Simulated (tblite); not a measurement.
# C3H2F2 (SMILES FC1=C(F)C1): GFN2-xTB

What is the energy change on altering one bond length of C3H2F2 at GFN2-xTB? 

The results are computed with tblite 0.8.0.

15 further runs of the same task are left out: 15 set aside as unsound or not needed.

**1. Starting point**

C3H2F2: 7 atoms, total charge 0, spin state singlet. SMILES: `FC1=C(F)C1`. The coordinates come from a GFN2-xTB relaxation.

Bond lengths: F1–C2 1.316 Å, C2–C3 1.289 Å, C3–F4 1.316 Å, C2–C5 1.509 Å, C3–C5 1.510 Å, C5–H6 1.085 Å, C5–H7 1.085 Å. Some angles: F1–C2–C3 151.1°, F1–C2–C5 144.1°, C3–C2–C5 64.7°, C2–C3–F4 151.1°, C2–C3–C5 64.7°, F4–C3–C5 144.2°, C2–C5–C3 50.6°, C2–C5–H6 119.7°, C2–C5–H7 119.8°, C3–C5–H6 119.7°.

**2. Energy and gradient at GFN2-xTB**

Contents of molecule.xyz:

```xyz
7

F      0.041000    -1.928510     0.985340
C     -0.072210    -0.796800     0.322710
C     -0.649020    -0.061140    -0.565340
F     -1.564250     0.120730    -1.493730
C      0.498470     0.591740     0.166630
H      0.296520     1.344420     0.921080
H      1.449490     0.729560    -0.336690
```

Contents of script.py:

```python
import json
import numpy as np
from ase.io import read
from tblite.ase import TBLite
from ase.units import kJ, mol as mol_
from ase.units import Debye

molecule = read("molecule.xyz")
start = molecule.get_positions()

molecule.calc = TBLite(
    method="GFN2-xTB",
    multiplicity=1,
    accuracy=0.1,
    spin_polarization=1.0,
    verbosity=0,
)
print(f"Energy: {molecule.get_potential_energy() / (kJ / mol_):.6f} kJ/mol")
print(f"Dipole: {np.linalg.norm(molecule.get_dipole_moment()) / Debye:.4f} D")
for a, q in zip(molecule, molecule.get_charges()):
    print(f"{a.symbol}{a.index + 1} {q:+.4f}")
print("Forces (eV/angstrom):")
for a, F in zip(molecule, molecule.get_forces()):
    print(f"{a.symbol:<2} {F[0]:11.6f} {F[1]:11.6f} {F[2]:11.6f}")
json.dump(dict(energy=molecule.get_potential_energy(), forces=molecule.get_forces().tolist(), dipole=molecule.get_dipole_moment().tolist(), charges=molecule.get_charges().tolist(),
               symbols=molecule.get_chemical_symbols(), start=start.tolist(), final=molecule.positions.tolist()), open("results.json", "w"))
```

The run is started by

```bash
python script.py
```

Standard output:

```text
Energy: -44074.491583 kJ/mol
Dipole: 1.5325 D
F1 -0.1602
C2 +0.1476
C3 +0.1476
F4 -0.1602
C5 -0.0870
H6 +0.0561
H7 +0.0562
Forces (eV/angstrom):
F     0.004074    0.001066   -0.001959
C    -0.006691   -0.004803    0.003544
C    -0.001404   -0.003961   -0.000605
F     0.002561    0.002969    0.000398
C     0.003487    0.004475   -0.003151
H     0.000130    0.002065    0.000156
H    -0.002157   -0.001812    0.001616
```

It took 1.2 s on 1 thread of Intel Xeon at 2.70GHz, shared host.

**3. The distorted shape, same level**

Contents of run.py:

```python
import json
import numpy as np
from tblite.interface import Calculator

symbols = ["F", "C", "C", "F", "C", "H", "H"]
numbers = np.array([9, 6, 6, 9, 6, 1, 1])
positions = np.array([  # bohr
    [0.596362, -3.747465, 2.388366],
    [0.382426, -1.608843, 1.136177],
    [-0.707587, -0.218647, -0.541994],
    [-2.956004, 0.228147, -2.822741],
    [1.460855, 1.015117, 0.841229],
    [1.079224, 2.437476, 2.266932],
    [3.258022, 1.275559, -0.109908],
])

tb = Calculator("GFN2-xTB", numbers, positions, charge=0, uhf=0)
tb.set("accuracy", 0.1)
tb.add("spin-polarization", 1.0)
wfn = tb.singlepoint()

print(f"Total energy: {wfn.get('energy'):.8f} Eh")
eps = np.atleast_2d(wfn.get("orbital-energies")) * 27.211386
occ = np.atleast_2d(wfn.get("orbital-occupations"))
filled = occ.sum(axis=0) if eps.shape[0] == 1 else occ[0]
homo = np.nonzero(filled > 0.5)[0].max()
print("  MO   occupation   energy/eV")
for i in range(max(0, homo - 4), min(eps.shape[1], homo + 5)):
    print(f"{i + 1:4d} {filled[i]:10.4f} {eps[0, i]:12.4f}")
mu = wfn.get("dipole") * 2.541746
print(f"|mu|: {np.linalg.norm(mu):.4f} D, components " + " ".join(f"{c:.4f}" for c in mu))
q = wfn.get("charges")
g = wfn.get("gradient")
print("atom     charge      dE/dx        dE/dy        dE/dz   (Eh/bohr)")
for i, s in enumerate(symbols):
    print(f"{s:<2}{i + 1:<3} {q[i]:9.4f} {g[i, 0]:12.7f} {g[i, 1]:12.7f} {g[i, 2]:12.7f}")
print(f"gradient norm {np.linalg.norm(g):.6f} Eh/bohr")
out = {k: np.asarray(wfn.get(k)).tolist() for k in ("energy", "gradient", "charges", "dipole", "orbital-energies", "orbital-occupations")}
out.update(symbols=symbols, positions=(positions * 0.529177210903).tolist())
json.dump(out, open("results.json", "w"))
```

The run is started by

```bash
python run.py
```

Standard output:

```text
------------------------------------------------------------
  cycle        total energy    energy error   density error
------------------------------------------------------------
      1     -16.61657098455  -1.6759585E+01   1.3927098E-01
      2     -16.72451028795  -1.0793930E-01   6.8468677E-02
      3     -16.72586173761  -1.3514497E-03   4.0171127E-02
      4     -16.72319066107   2.6710765E-03   3.1343931E-02
      5     -16.73367341480  -1.0482754E-02   4.3058672E-03
      6     -16.73378548885  -1.1207405E-04   1.6865887E-03
      7     -16.73380085072  -1.5361871E-05   5.9915007E-04
      8     -16.73380398682  -3.1361013E-06   1.9221095E-04
      9     -16.73380407703  -9.0204878E-08   6.1653092E-05
     10     -16.73380408282  -5.7892215E-09   1.5807508E-05
     11     -16.73380408331  -4.9519144E-10   7.3906698E-06
     12     -16.73380408373  -4.1456971E-10   5.6872778E-07
------------------------------------------------------------

 total:                                   0.005 sec
Total energy: -16.73380408 Eh
  MO   occupation   energy/eV
  10     1.0000     -14.1332
  11     1.0000     -13.3298
  12     1.0000     -13.1539
  13     1.0000     -12.8114
  14     1.0000     -12.0787
  15     0.0000      -8.2537
  16     0.0000      -7.2999
  17     0.0000      -2.6757
  18     0.0000      -0.3091
|mu|: 3.0952 D, components 2.3913 0.8572 1.7684
atom     charge      dE/dx        dE/dy        dE/dz   (Eh/bohr)
F 1     -0.1361    0.0009610   -0.0101555    0.0060074
C 2      0.1914    0.0119649    0.0134037    0.0041943
C 3      0.1070    0.0465490   -0.0114581    0.0483552
F 4     -0.2571   -0.0639505    0.0139429   -0.0654687
C 5     -0.0558    0.0032987   -0.0060394    0.0060561
H 6      0.0753    0.0007680    0.0000066    0.0002226
H 7      0.0753    0.0004090    0.0002999    0.0006332
gradient norm 0.117356 Eh/bohr
```

It took 0.22 s on 1 thread of Intel Xeon at 2.70GHz, shared host.

**4. Summary of results**

At GFN2-xTB:

```
                                                         quantity         value
                                        first shape: total energy  -16.78709 Eh
                                       first shape: dipole moment        1.53 D
                            first shape: largest force on an atom    0.009 eV/Å
                                    distorted shape: total energy  -16.73380 Eh
                                   distorted shape: dipole moment        3.10 D
                                     distorted shape: HOMO energy     -12.08 eV
                                     distorted shape: LUMO energy      -8.25 eV
                                   distorted shape: HOMO–LUMO gap       3.82 eV
                        distorted shape: largest force on an atom    4.760 eV/Å
energy change with the C3–F4 bond stretched from 1.316 to 1.711 Å      1.450 eV
```

In words: With the C3–F4 bond stretched from 1.316 to 1.711 Å the energy rises by 1.45 eV (140 kJ/mol). Mulliken charges (distorted shape) run from -0.26 on F4 to +0.19 on C2.
